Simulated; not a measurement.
**Computed against measured: dipole moment**

10 molecules of light elements (H to F); the dipole moment in D, computed less measured. Shapes, held fixed at every level: PBE0-D4/def2-TZVP. No vibrational averaging. Dipoles are compared by magnitude; molecules under 1 D, whose direction can flip, are left out. Programs: an electronic-structure code. Measured values: NIST CCCBDB.

Levels: A = r2SCAN-D4/def2-TZVPP; B = B3LYP-D4/def2-TZVPP; C = wB97M-V/def2-TZVPP.

| molecule | measured | A | B | C |
| --- | --- | --- | --- | --- |
| HF (hydrogen fluoride) | 1.82 | +0.02 | +0.03 | +0.02 |
| C2H2F2 (vinylidene fluoride) | 1.38 | -0.34 | -0.21 | -0.24 |
| C2H3N (acetonitrile) | 3.92 | +0.13 | +0.08 | +0.08 |
| CH5N (methylamine) | 1.31 | -0.03 | -0.01 | 0.00 |
| C2H4F2 (SMILES CC(F)F) | 2.27 | -0.13 | -0.07 | -0.08 |
| C2H5F (SMILES CCF) | 1.96 | -0.13 | -0.09 | -0.09 |
| C2H6O (dimethyl ether) | 1.30 | -0.15 | -0.09 | -0.08 |
| C3H4O2 (2-oxetanone) | 4.18 | -0.03 | +0.05 | +0.07 |
| C3H5N (propanenitrile) | 4.02 | +0.13 | +0.08 | +0.08 |
| C5H9N (pivalonitrile) | 3.95 | +0.20 | +0.16 | +0.15 |

Problem. Sum up the errors.

Solution. 
| level | kind | mean error | mean absolute error | worst case |
| --- | --- | --- | --- | --- |
| r2SCAN-D4/def2-TZVPP | meta-GGA | -0.033 | 0.129 | C2H2F2 |
| B3LYP-D4/def2-TZVPP | global hybrid | -0.007 | 0.087 | C2H2F2 |
| wB97M-V/def2-TZVPP | range-separated hybrid | -0.009 | 0.089 | C2H2F2 |

On this set B3LYP-D4/def2-TZVPP has the smallest mean absolute error and r2SCAN-D4/def2-TZVPP the largest. No level errs clearly to one side. All levels miss C2H2F2 on one side, which points to its shape or to the tabulated value. The smallest two are near a tie. The set is small.

Time and hardware: 40 timed runs behind this (inputs of 2 to 15 atoms) took 0.25 s to 5.7 min of wall time each (median 3.9 s), on 2 to 4 threads of various AMD EPYC, Arm Neoverse and Intel Xeon processors (where recorded), plus one NVIDIA H100 GPU for 4 of the runs. Some hosts and some GPUs were shared with other jobs. The program was a development build.
